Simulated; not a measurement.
Basis-set extrapolation for C₂H₄N₂, SMILES `C=NC=N` (PBE0-D4/def2-TZVP geometry, frozen core, the Gaussian-basis code of the program). Multiplicity 1, RHF reference.

```
                      def2-TZVPP   def2-QZVPP
                 HF  -186.993523  -187.001963
    MP2 correlation    -0.716363    -0.764627
CCSD(T) correlation    -0.773988      not run
```

Energies in hartree. Use E(X) = E(∞) + A·exp(−7.88·√X) for Hartree–Fock and E(X) = E(∞) + B·X^(−2.97) for correlation, with X = 3 and 4, and add CCSD(T) minus MP2 of the smaller set to the MP2 limit.

Problem. What is the CCSD(T) energy at the basis-set limit?

Solution. HF limit: -187.001963 + (-0.008440) × 0.13774 = -187.00313. MP2 limit: -0.764627 + (-0.048264) × 0.74074 = -0.80038. Higher-order term: -0.773988 − (-0.716363) = -0.05763. Total: -187.86114 hartree, 245.8 kJ/mol below CCSD(T)/def2-TZVPP.

Wall-clock times of runs on this molecule (8 atoms): PBE0-D4/def2-TZVPP single point, 2.5 s; PBE0-D4/def2-TZVP vibrational analysis, 77 s. They ran on 2 threads (processor not recorded). The program was a development build.
